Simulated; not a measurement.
C₄H₈S, SMILES `C=CSCC` at its PBE0-D4/def2-TZVP geometry, where that method's forces vanish. The species carries charge 0 and has multiplicity 1.

```xyz
13

C     0.1355   -0.8638    2.4566
C    -0.1695   -0.0621    1.4424
S     0.9987    0.8511    0.5257
C     0.1081    1.0397   -1.0355
C    -0.0216   -0.2426   -1.8311
H    -0.6473   -1.3308    3.0418
H     1.1621   -1.0632    2.7416
H    -1.2074    0.1168    1.1698
H    -0.8698    1.4788   -0.8189
H     0.6785    1.7904   -1.5875
H     0.9611   -0.6546   -2.0673
H    -0.5734   -0.9990   -1.2690
H    -0.5551   -0.0606   -2.7685
```

(1) What forces (eV/Å) does ωB97M-V/def2-TZVPP give on these atoms? (An estimate is asked.)

## Answers

(1) Computed: 
```
C1  -0.025  0.022 -0.022
C2  -0.218 -0.157  0.143
S3   0.243  0.103 -0.029
C4  -0.060  0.210  0.014
C5  -0.029 -0.166 -0.130
H6   0.059  0.033 -0.053
H7  -0.067  0.026 -0.037
H8   0.065 -0.026  0.040
H9   0.078 -0.039 -0.030
H10 -0.057 -0.065  0.036
H11 -0.068  0.033  0.022
H12  0.036  0.050 -0.031
H13  0.043 -0.024  0.077
```

Wall-clock times of runs on this molecule (13 atoms): PBE0-D4/def2-TZVPP single point, 15 s; wB97M-V/def2-TZVPP single point, 26 s; PBE0-D4/def2-TZVP relaxation, 59 s. They ran on one NVIDIA H100 GPU, with 2 threads of AMD EPYC 7R13. The hosts and some GPUs were shared, and the program was a development build.
